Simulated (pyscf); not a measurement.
## Addition across a multiple bond or ene-type step: `[Cl][AlH][Cl]` + `[CH2]=[CH2]` -> `[CH3][CH2][Al]([Cl])[Cl]`

Gas phase, singlet surface, charge 0. Bonds broken: Al2–H4. Bonds formed: Al2–C5, H4–C6. Single points on ωB97X-D3(BJ)/def2-SVP structures (PySCF, gas phase).

Transition state (Å):

```xyz
10

Cl     0.4085    -1.1697     2.0446
Al    -0.9434    -0.7574     0.4819
Cl    -2.2346    -2.2417    -0.2726
H     -1.7543     0.6546     0.7532
C      0.0414     0.2030    -1.0858
C     -0.8021     1.2127    -0.5919
H      1.1028     0.2237    -0.8204
H     -0.2460    -0.3243    -2.0006
H     -0.4150     1.9965     0.0666
H     -1.7420     1.4573    -1.0964
```

One imaginary mode, 728i cm⁻¹; descent along it reached the two sides named, in the forms told below.

| bond | change | reactant side (Å) | saddle | product side |
|---|---|---|---|---|
| Al2–H4 | breaks | 1.570 | 1.651 | 2.9 |
| Al2–C5 | forms | 2.577 | 2.086 | 1.935 |
| H4–C6 | forms | 2.9 | 1.740 | 1.105 |

Electronic energies relative to the separated reactants (kcal/mol):

```csv
level,barrier,reaction energy,reverse barrier
ωB97X-D3(BJ)/def2-TZVP,2.5,-37.7,40.2
PBE/def2-TZVP,2.0,-34.3,36.3
r²SCAN/def2-TZVP,0.1,-36.1,36.1
B3LYP-D3(BJ)/def2-TZVP,5.7,-33.1,38.7
PBE0-D3(BJ)/def2-TZVP,0.0,-38.6,38.6
M06-2X/def2-TZVP,3.2,-36.7,39.8
ωB97M-D3(BJ)/def2-TZVP,5.8,-34.6,40.3
HF/def2-TZVP,19.2,-26.1,45.3
```

With ωB97M-D3(BJ)/def2-TZVP energies and thermal terms (ideal gas, 1 atm, RRHO with modes under 100 cm⁻¹ raised to 100, one conformer, R ln 2 for rigid chiral ones), in kcal/mol:

```tsv
T (K)	ΔH‡	ΔG‡	ΔH	ΔG
298	6.6	17.9	-30.5	-20.4
600	6.9	29.3	-30.1	-10.4
900	7.4	40.4	-29.3	-0.7
1200	8.0	51.3	-28.5	+8.7
```

On the reactant side the descent ends in a bound adduct, 15.0 kcal/mol under the separated species and 17.5 kcal/mol under the saddle at ωB97X-D3(BJ)/def2-TZVP. On the product side the descent ends in ethylaluminium dichloride with its methyl group eclipsed (H4 on the same side as Al, held there by mirror symmetry), which is the top of the methyl rotation rather than a stable conformer, 3.4 kcal/mol over the lowest minimum found and 36.7 kcal/mol under the saddle at ωB97X-D3(BJ). At the saddle there is also a short Al–C contact that neither side keeps. This is the saddle that the search found; another between the same sides may lie lower.
